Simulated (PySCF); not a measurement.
Spectrum to structure. Theory: TDDFT CAM-B3LYP/def2-SVPD, vertical, gas phase, core orbitals frozen in the response (PySCF). Geometries: GFN2-xTB, one conformer each.

```csv
state,E (eV),f,"main configurations (H = HOMO, L = LUMO)"
S1,5.93,0.634,H→L (98%)
S2,6.64,0.0006,H→L+1 (92%)
S3,7.31,0.015,"H→L+2 (59%), H-2→L (23%), H→L+3 (11%)"
S4,7.33,0.025,"H-2→L (66%), H→L+2 (29%)"
S5,7.40,0.021,H→L+3 (73%)
S6,7.47,0.0012,"H-1→L (71%), H→L+5 (27%)"
S7,7.94,0.030,"H→L+5 (68%), H-1→L (27%)"
S8,8.21,0.0004,"H→L+4 (65%), H→L+6 (24%)"
```

Triplets computed (Tamm–Dancoff): 3.31, 5.05, 6.54 eV.

Orbital energies (eV): HOMO-3 -11.94, HOMO-2 -11.00, HOMO-1 -10.28, HOMO -7.99, LUMO 0.32, LUMO+1 1.46, LUMO+2 2.08.

Problem. Which structure fits?
A. `C=CC(=C)C`
B. `C#CC(C)C`
C. `C#CCCC`

Solution. A. Its S1, at 5.93 eV, is the lowest among the candidates; the nearest of the others has S1 at 6.70 eV. S1 is HOMO→LUMO (98%). Löwdin shares by element: HOMO carbon 86% or more; LUMO carbon 78% or more (atoms not listed hold the other 21%). At the same level the other candidates give, for their lowest levels:
- `C#CCCC`: 6.70 eV (f 0.000); 6.96 eV (f 0.003); 6.96 eV (f 0.000); 7.53 eV (f 0.040); 7.54 eV (f 0.033); T1 5.55 eV; HOMO -9.06, LUMO 1.34 eV
- `C#CC(C)C`: 6.70 eV (f 0.000); 6.96 eV (f 0.001); 6.96 eV (f 0.005); 7.57 eV (f 0.054); 7.59 eV (f 0.062); T1 5.56 eV; HOMO -9.10, LUMO 1.32 eV

The values belong to the conformer `[CH2:1]=[CH:2][C:3](=[CH2:4])[CH3:5]`: C1–C2–C3–C4 180°.

Time and hardware: 3 timed runs behind this (TDDFT CAM-B3LYP/def2-SVPD; inputs of 13 atoms) took 15 to 18 s of wall time each, on one thread (processor not recorded).
